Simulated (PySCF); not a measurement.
Predicted microwave data (PBE0-D3(BJ)/def2-SVP geometry optimisation, gas phase in PySCF) for one isomer of C3H7NS:

- Rotational constants: A = 14197, B = 1604, C = 1531 MHz
- Dipole components: |μa| = 1.11 D, |μb| = 0.08 D, |μc| = 0.62 D
- Inertial defect: -20.62 u·Å²
- κ: -0.99

Question: Which candidate fits, each taken in the one conformer that was computed?
A. `[CH3:1]/[N:2]=[CH:3]/[CH2:4][SH:5]` with N2–C3–C4–S5 115°, C3–C4–S5–H -63°
B. `[CH2:1]=[N:2][CH2:3][CH2:4][SH:5]` with C1–N2–C3–C4 123°, N2–C3–C4–S5 -67°, C3–C4–S5–H 65°
C. `[CH3:1][NH:2][C:3]([CH3:4])=[S:5]` with C1–N2–C3–C4 179°

Answer: A. It is C/N=C/CS, a near-prolate asymmetric top, point group C1. The candidates at the same level (rigid rotor, commonest isotopes):

```csv
SMILES,A (MHz),B (MHz),C (MHz),μa (D),μb (D),μc (D),Δ (u·Å²),point group,rotor
C=NCCS,7410,2422,1983,1.22,0.39,0.67,-22.02,C1,asymmetric top
CNC(C)=S,5001,3579,2143,3.02,3.35,0.02,-6.44,near Cs,asymmetric top
C/N=C/CS,14197,1604,1531,1.11,0.08,0.62,-20.62,C1,near-prolate asymmetric top
```

`CNC(C)=S` has B 123 % too high; `C=NCCS` has B 51 % too high. No structure here is proved a minimum.

Time and hardware: 3 timed runs behind this (PBE0-D3(BJ)/def2-SVP geometry optimisation; inputs of 12 atoms) took 17 to 27 s of wall time each, on one thread (processor not recorded).
